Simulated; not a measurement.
Relaxed structures of C$_{3}$H$_{4}$N (charge -1), singlet (PBE0-D4/def2-TZVPD; forces vanish, vibrations not checked; lower isomers may exist, and structures with a doubtful reference or unclear bonds are left out; Å). Program: an electronic-structure code. Basis: def2-TZVPPD. Cores are frozen in the correlated methods.

Rank them by CCSD(T) energy, lowest first, and give each one's height above the lowest. Links in brackets join atoms within 1.22 times the sum of their covalent radii (1.1 for two metals). (Judge from chemistry; the value comes from the calculation.)
A.
C₃H₄N ([CH2][C][C][NH2]), total charge -1
```
8
angstrom
C -0.1198 1.1116 -0.3921
C -0.1896 -0.2168 -0.2285
C -0.3454 -1.4853 -0.1366
N 0.5147 -2.3837 0.5274
H 0.4171 1.5696 -1.2255
H 1.0558 -1.9806 1.2934
H -0.6219 1.8096 0.2811
H 0.0414 -3.2126 0.8487
```
B.
C₃H₄N ([CH3][CH][C][N]), total charge -1
```
8
angstrom
C -0.1251 1.2803 -0.4088
C 0.5374 0.2380 0.4458
C 0.1063 -1.0699 0.3905
N -0.2955 -2.1781 0.3684
H 0.1632 1.2846 -1.4832
H 0.0816 2.2937 -0.0376
H -1.2165 1.1667 -0.3949
H 1.5870 0.3852 0.6899
```
C.
C₃H₄N ([CH3][C][C][NH]), total charge -1
```
8
angstrom
C -0.0636 1.3030 -0.3022
C -0.1300 0.1196 0.5793
C 0.1450 -1.1045 0.5044
N 0.4850 -2.3429 0.5741
H 0.3656 1.1071 -1.3043
H 0.5381 2.1133 0.1371
H -1.0553 1.7492 -0.4734
H -0.2849 -2.9448 0.2850
```

By the calculation: B (0.0 kJ/mol), C (118.0 kJ/mol), A (193.1 kJ/mol). Heights count from the lowest.

The T1 diagnostic stays at or below 0.019.

For scale, one of the runs: CCSD(T)/def2-TZVPPD, 216 basis functions, launched by `dft run in.yaml --threads 2 --pin off --events-out ev --progress --plain --max-ram 4352MiB`. Time: 120 s of wall clock on 2 CPU threads of an Arm Neoverse V1; the host was shared. Peak host memory: 3.3 GiB.
